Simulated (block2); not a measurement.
**A workflow on B2 (SMILES B#B)**

We compute a series of 23 runs (DMRG/6-31G*) of B2. The setting varied is the bond dimension. 

Program for the calculation: block2 0.5.4.

## Step 1: The molecule

B2 has 2 atoms, charge 0, and is taken as a triplet. As SMILES, `B#B`. The coordinates come from a GFN2-xTB relaxation.

Bond lengths: B1–B2 1.405 Å.

## Step 2: A single-point energy at DMRG/6-31G(d) (spherical functions, start occupation bias 0.1) (run 1)

File prepare.py:

```python
from pyscf import ao2mo, gto, mcscf, scf
from pyscf.tools import fcidump

geom = """
B      0.00000000     0.00000000     0.00000000
B      0.00000000     0.00000000     2.65529197
"""
mol = gto.M(
    atom=geom,
    basis="6-31g*",
    unit="bohr",
    spin=2,
    verbose=4,
    max_memory=2000,
)
print("basis functions         : %d" % (mol.nao))
mf = scf.ROHF(mol)
mf.conv_tol = 1e-10
mf.max_cycle = 200
mf.kernel()
if not mf.converged:
    mf = mf.newton().run(mf.mo_coeff, mf.mo_occ)
print("reference energy        : %.10f" % (mf.e_tot))
# FCIDUMP for the DMRG program
cas = mcscf.CASCI(mf, 26, 6)
h1, ecore = cas.get_h1eff()
fcidump.from_integrals("FCIDUMP", h1, cas.get_h2eff(), 26, 6, nuc=ecore, ms=2)
```

File dmrg.conf:

```
sym c1
orbitals FCIDUMP
nelec 6
spin 2
irrep 1
occ 2 2 1 1 0 0 0 0 0 0 0 0 0 0 0 0 0 0 0 0 0 0 0 0 0 0
cbias 0.1
schedule
0 4 1E-07 1E-04
3 5 1E-07 1E-05
7 5 1E-08 0.0
end
maxiter 13
sweep_tol 1E-06
fiedler
mem 1g
num_thrds 4
prefix ./tmp
outputlevel 1
onepdm
```

Run with:

```
$ python prepare.py && block2main dmrg.conf
```

What it wrote:

```text
$ python prepare.py

[INPUT] verbose = 4
[INPUT] num. atoms = 2
[INPUT] num. electrons = 10
[INPUT] charge = 0
[INPUT] spin (= nelec alpha-beta = 2S) = 2
[INPUT] symmetry False subgroup None
[INPUT] Mole.unit = bohr
[INPUT] Symbol           X                Y                Z      unit          X                Y                Z       unit  Magmom
[INPUT]  1 B      0.000000000000   0.000000000000   0.000000000000 AA    0.000000000000   0.000000000000   0.000000000000 Bohr   0.0
[INPUT]  2 B      0.000000000000   0.000000000000   1.405119998863 AA    0.000000000000   0.000000000000   2.655291970000 Bohr   0.0

nuclear repulsion = 9.41516047291779
number of shells = 12
number of NR pGTOs = 54
number of NR cGTOs = 28
basis = 6-31g*
ecp = {}
CPU time:         1.01
basis functions         : 28

******** <class 'pyscf.scf.rohf.ROHF'> ********
method = ROHF
initial guess = minao
damping factor = 0
level_shift factor = 0
DIIS = <class 'pyscf.scf.diis.CDIIS'>
diis_start_cycle = 1
diis_space = 8
diis_damp = 0
SCF conv_tol = 1e-10
SCF conv_tol_grad = None
SCF max_cycles = 200
direct_scf = True
direct_scf_tol = 1e-13
chkfile to save SCF result = tmpcb9z8xrd
max_memory 2000 MB (current use 106 MB)
num. doubly occ = 4  num. singly occ = 2
Set gradient conv threshold to 1e-05
init E= -49.3089640492056
  HOMO = -0.113893695037462  LUMO = -0.0449402090844155  gap/eV = 1.87632
cycle= 1 E= -49.0246987126049  delta_E= 0.284  |g|= 0.152  |ddm|= 0.91
  HOMO = -0.203783953813806  LUMO = -0.0366390231546609  gap/eV = 4.54825
cycle= 2 E= -49.0426142446182  delta_E= -0.0179  |g|= 0.053  |ddm|= 0.183
  HOMO = -0.164169196738144  LUMO = -0.00986868330264334  gap/eV = 4.19873
cycle= 3 E= -49.043785081307  delta_E= -0.00117  |g|= 0.0163  |ddm|= 0.0859
  HOMO = -0.165039945446826  LUMO = -0.012942949166002  gap/eV = 4.13877
cycle= 4 E= -49.0440212253109  delta_E= -0.000236  |g|= 0.0024  |ddm|= 0.0632
  HOMO = -0.165463575564663  LUMO = -0.0141461857251737  gap/eV = 4.11756
cycle= 5 E= -49.0440277512548  delta_E= -6.53e-06  |g|= 0.0004  |ddm|= 0.0128
  HOMO = -0.165481703715157  LUMO = -0.0141882062809104  gap/eV = 4.11691
cycle= 6 E= -49.0440279242902  delta_E= -1.73e-07  |g|= 2.43e-05  |ddm|= 0.000723
  HOMO = -0.1654739507066  LUMO = -0.0141983178409819  gap/eV = 4.11642
cycle= 7 E= -49.0440279249431  delta_E= -6.53e-10  |g|= 1.86e-06  |ddm|= 0.000246
  HOMO = -0.165475211448537  LUMO = -0.0141970655877963  gap/eV = 4.11649
cycle= 8 E= -49.0440279249465  delta_E= -3.39e-12  |g|= 1.62e-07  |ddm|= 1.94e-05
  HOMO = -0.165475103429679  LUMO = -0.0141970234368749  gap/eV = 4.11649
Extra cycle  E= -49.0440279249465  delta_E= -3.55e-14  |g|= 3.28e-08  |ddm|= 7.09e-07
converged SCF energy = -49.0440279249465
reference energy        : -49.0440279249

$ block2main dmrg.conf

********************************** INPUT START **********************************
sym                                                             c1
orbitals                                                   FCIDUMP
nelec                                                            6
spin                                                             2
irrep                                                            1
occ                       2 2 1 1 0 0 0 0 0 0 0 0 0 0 0 0 0 0 0 0 0 0 0 0 0 0
cbias                                                          0.1
maxiter                                                         13
sweep_tol                                                    1E-06
fiedler
mem                                                             1g
num_thrds                                                        4
prefix                                                       ./tmp
outputlevel                                                      1
onepdm
schedule                  Sweep   0-   2 : Mmps =     4 Noise =    0.0001 DavTol =     1e-07
                          Sweep   3-   6 : Mmps =     5 Noise =     1e-05 DavTol =     1e-07
                          Sweep   7-  12 : Mmps =     5 Noise =         0 DavTol =     1e-08
********************************** INPUT END   **********************************

SPIN ADAPTED - REAL DOMAIN - DOUBLE PREC
qc mpo type =  QCTypes.Conventional
 UseMainStack = 0 MinDiskUsage = 1 MinMemUsage = 0 IBuf = 0 OBuf = 0
 FPCompression: prec = 1.00e-16 chunk = 1024
 IMain = 0 B / 66.8 MB DMain = 0 B / 343 MB ISeco = 0 B / 28.6 MB DSeco = 0 B / 515 MB
 OpenMP = 1 TBB = 0 BLIS = 0 MKL = GNU 2024.0.2 SeqType = Tasked AlignType = None MKLIntLen = 4
 THREADING = 2 layers : Global | Operator BatchedGEMM
 NUMBER : Global = 4 Operator = 4 Quanta = 0 MKL = 1
 COMPLEX = 1 SINGLE-PREC = 1 KSYMM = 0
using fiedler reorder =  [ 7  8 25 11 22  4 14 15  1  0 10  9 12 13  3  2 18 19 23 24  6  5 17 16
 21 20]
read integral finished 0.01711400505155325
integral sym error =            0
MinMPOMemUsage =  False
MPS =  CCRRRRRRRRRRRRRRRRRRRRRRRR 0 2 < N=6 S=1 PG=0 >
GS INIT MPS BOND DIMS =       1     3     7     9    12    12    14    14    13    13    13    13    13    13    13    14    14    14    12    12    13    13    12    11     9     4     1
pre-mpo memory usage =  172 MB
build mpo start ...
build mpo finished ... Tread = 0.000 Twrite = 0.000 T = 0.029
simpl mpo start ...
simpl mpo finished ... Tread = 0.000 Twrite = 0.000 T = 0.121
GS MPO BOND DIMS =      18    26    40    56    75    98   127   158   193   232   281   328   379   328   281   238   199   164   133   106    83    54    39    22    12     1
build 1pdm mpo 0.2217719559557736
build identity mpo 0.2242917320691049
memory usage =  246 MB
para mpo finished 0.2251053610816598
env init finished 0.2793788949493319

Sweep =    0 | Direction =  forward | Bond dimension =    4 | Noise =  1.00e-04 | Dav threshold =  1.00e-07
Time elapsed =      0.171 | E =     -47.8736314717 | DW = 8.22024e-03

Sweep =    1 | Direction = backward | Bond dimension =    4 | Noise =  1.00e-04 | Dav threshold =  1.00e-07
Time elapsed =      0.324 | E =     -48.0328766609 | DE = -1.59e-01 | DW = 1.40315e-04

Sweep =    2 | Direction =  forward | Bond dimension =    4 | Noise =  1.00e-04 | Dav threshold =  1.00e-07
Time elapsed =      0.474 | E =     -48.0457526853 | DE = -1.29e-02 | DW = 4.61532e-04

Sweep =    3 | Direction = backward | Bond dimension =    5 | Noise =  1.00e-05 | Dav threshold =  1.00e-07
Time elapsed =      0.629 | E =     -48.0583750835 | DE = -1.26e-02 | DW = 2.70141e-04

Sweep =    4 | Direction =  forward | Bond dimension =    5 | Noise =  1.00e-05 | Dav threshold =  1.00e-07
Time elapsed =      0.791 | E =     -48.4441793075 | DE = -3.86e-01 | DW = 7.35248e-04

Sweep =    5 | Direction = backward | Bond dimension =    5 | Noise =  1.00e-05 | Dav threshold =  1.00e-07
Time elapsed =      0.953 | E =     -48.5276184958 | DE = -8.34e-02 | DW = 5.82269e-04

Sweep =    6 | Direction =  forward | Bond dimension =    5 | Noise =  1.00e-05 | Dav threshold =  1.00e-07
Time elapsed =      1.116 | E =     -48.5804918954 | DE = -5.29e-02 | DW = 2.28920e-03

Sweep =    7 | Direction = backward | Bond dimension =    5 | Noise =  0.00e+00 | Dav threshold =  1.00e-08
Time elapsed =      1.260 | E =     -48.5962785119 | DE = -1.58e-02 | DW = 6.70776e-04

Sweep =    8 | Direction =  forward | Bond dimension =    5 | Noise =  0.00e+00 | Dav threshold =  1.00e-08
Time elapsed =      1.401 | E =     -48.5991508846 | DE = -2.87e-03 | DW = 2.79314e-03

Sweep =    9 | Direction = backward | Bond dimension =    5 | Noise =  0.00e+00 | Dav threshold =  1.00e-08
Time elapsed =      1.539 | E =     -48.6000695671 | DE = -9.19e-04 | DW = 1.36651e-03

Sweep =   10 | Direction =  forward | Bond dimension =    5 | Noise =  0.00e+00 | Dav threshold =  1.00e-08
Time elapsed =      1.674 | E =     -48.6004607850 | DE = -3.91e-04 | DW = 2.70286e-03

Sweep =   11 | Direction = backward | Bond dimension =    5 | Noise =  0.00e+00 | Dav threshold =  1.00e-08
Time elapsed =      1.812 | E =     -48.6003849300 | DE = 7.59e-05 | DW = 1.26131e-03

Sweep =   12 | Direction =  forward | Bond dimension =    5 | Noise =  0.00e+00 | Dav threshold =  1.00e-08
Time elapsed =      1.949 | E =     -48.6003998751 | DE = -1.49e-05 | DW = 2.71271e-03

ATTENTION: DMRG is not converged to desired tolerance of 1.00000e-06
Final canonical form =  LLLLLLLLLLLLLLLLLLLLLLLLLC 24
DMRG Energy =  -48.600399875050741
npdm string = ['(C+D)0']

Build NPDM MPO | Nsites =    26 | Nmaxops =  2 | SymbolFree = T | Cutoff = 0.00e+00
 Site =     0 /    26 .. L =        4 R =        1 M =            0 Tmid = 0.000 T = 0.000
 Site =     1 /    26 .. L =        4 R =       51 M =           51 Tmid = 0.000 T = 0.000
 Site =     2 /    26 .. L =        4 R =       49 M =           49 Tmid = 0.000 T = 0.000
 Site =     3 /    26 .. L =        4 R =       47 M =           47 Tmid = 0.000 T = 0.000
 Site =     4 /    26 .. L =        4 R =       45 M =           45 Tmid = 0.000 T = 0.000
 Site =     5 /    26 .. L =        4 R =       43 M =           43 Tmid = 0.000 T = 0.000
 Site =     6 /    26 .. L =        4 R =       41 M =           41 Tmid = 0.000 T = 0.000
 Site =     7 /    26 .. L =        4 R =       39 M =           39 Tmid = 0.000 T = 0.000
 Site =     8 /    26 .. L =        4 R =       37 M =           37 Tmid = 0.000 T = 0.000
 Site =     9 /    26 .. L =        4 R =       35 M =           35 Tmid = 0.000 T = 0.000
 Site =    10 /    26 .. L =        4 R =       33 M =           33 Tmid = 0.000 T = 0.000
 Site =    11 /    26 .. L =        4 R =       31 M =           31 Tmid = 0.000 T = 0.000
 Site =    12 /    26 .. L =        4 R =       29 M =           29 Tmid = 0.000 T = 0.000
 Site =    13 /    26 .. L =        4 R =       27 M =           27 Tmid = 0.000 T = 0.000
 Site =    14 /    26 .. L =        4 R =       25 M =           25 Tmid = 0.000 T = 0.000
 Site =    15 /    26 .. L =        4 R =       23 M =           23 Tmid = 0.000 T = 0.000
 Site =    16 /    26 .. L =        4 R =       21 M =           21 Tmid = 0.000 T = 0.000
 Site =    17 /    26 .. L =        4 R =       19 M =           19 Tmid = 0.000 T = 0.000
 Site =    18 /    26 .. L =        4 R =       17 M =           17 Tmid = 0.000 T = 0.000
 Site =    19 /    26 .. L =        4 R =       15 M =           15 Tmid = 0.000 T = 0.000
 Site =    20 /    26 .. L =        4 R =       13 M =           13 Tmid = 0.000 T = 0.000
 Site =    21 /    26 .. L =        4 R =       11 M =           11 Tmid = 0.000 T = 0.000
 Site =    22 /    26 .. L =        4 R =        9 M =            9 Tmid = 0.000 T = 0.000
 Site =    23 /    26 .. L =        4 R =        7 M =            7 Tmid = 0.000 T = 0.000
 Site =    24 /    26 .. L =        4 R =        5 M =            5 Tmid = 0.000 T = 0.000
 Site =    25 /    26 .. L =        1 R =        4 M =            4 Tmid = 0.000 T = 0.000
Ttotal =      0.000

Expectation | Direction = backward | BRA bond dimension =    5 | KET bond dimension =    5
Time elapsed =      0.053
NPDM Sorting | Nsites =    26 | Nmaxops =  2 | DotSite = 2 | SymbolFree = T | Compressed = T | LowMem = F | Mem = 5.28 KB
Ttotal =      0.000

DMRG OCC =   1.943 1.608 0.083 0.082 1.217 0.012 0.012 0.712 0.286 0.000 0.000 0.035 0.000 0.000 0.004 0.002 0.000 0.000 0.001 0.001 0.000 0.000 0.001 0.000 0.000 0.000
```

Run time: 3.4 s. Hardware: 4 threads of AMD EPYC 9R14 (Zen 4), shared host; peak memory 0.25 GiB.

No converged result was reached.

[end of part 1 of 3]
